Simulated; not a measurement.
`CCC(C)S` → `[CH2]` (triplet) + `CC(C)S` at 500 K and 1 bar (formal loss of a carbene).

Program: an electronic-structure code. Geometries: PBE0-D4/def2-TZVP. ΔE: electronic, gas phase. CBS: MP2 limit from def2 TZ/QZ plus the TZ coupled-cluster correction, frozen cores. This one scheme is used for every species. Triplets are unrestricted, without spin–orbit coupling. One conformer a species, not always the lowest.

| species | CCSD(T)/CBS energy (Eh) | H − E (kJ/mol) | S (J/(mol·K)) |
| --- | --- | --- | --- |
| `CCC(C)S` | -556.01590 | 395.9 | 414.4 |
| `[CH2]` (triplet) | -39.09499 | 62.7 | 213.9 |
| `CC(C)S` | -516.75483 | 311.9 | 371.3 |

H − E and S are ideal-gas, rigid-rotor, harmonic terms from PBE0-D4/def2-TZVP, for one conformer and one mirror image of each species, with the whole ground term of open shells counted as degenerate. 1 Eh = 2625.50 kJ/mol, R = 8.31446 J/(mol·K).

By hand: ΔE, ΔH, ΔS and ΔG.

ΔE = (-39.09499) + (-516.75483) − (-556.01590) = 0.16608 Eh = 436.0 kJ/mol. Δ(H − E) = 62.7 + 311.9 − 395.9 = -21.3, so ΔH = 414.7 kJ/mol. ΔS = 213.9 + 371.3 − 414.4 = 170.8 J/(mol·K). ΔG = 414.7 − 500 × (170.8)/1000 = 329.3 kJ/mol.

By hand: the equilibrium constant, and the temperature at which ΔG would vanish if ΔH and ΔS stayed fixed.

log₁₀ K = −ΔG/(RT ln 10) = -34.4. ΔG = 0 at ΔH/ΔS = 2428 K.

The number of gas molecules changes by +1, which sets the sign of ΔS. A doubt of 5 kJ/mol in ΔE shifts log₁₀ K by 0.5 here. Other conformers and mirror images would add mixing entropy, several J/(mol·K) or more a flexible species. A triplet takes part, so the spin changes. These are equilibria of isolated gas molecules and say nothing of rates. Largest T1 diagnostic: 0.011 (customary marks: 0.02 for closed shells, 0.045 for open ones).

Wall-clock times of runs on species here (3 to 15 atoms): PBE0-D4/def2-TZVP relaxation (3 runs), 2.4 to 29 s each; PBE0-D4/def2-TZVP vibrational analysis (3 runs), 1.9 s to 4.3 min each. They ran on 2 to 4 threads of AMD EPYC 7R13 or Intel Xeon (where recorded). Some hosts were shared, and the program was a development build.
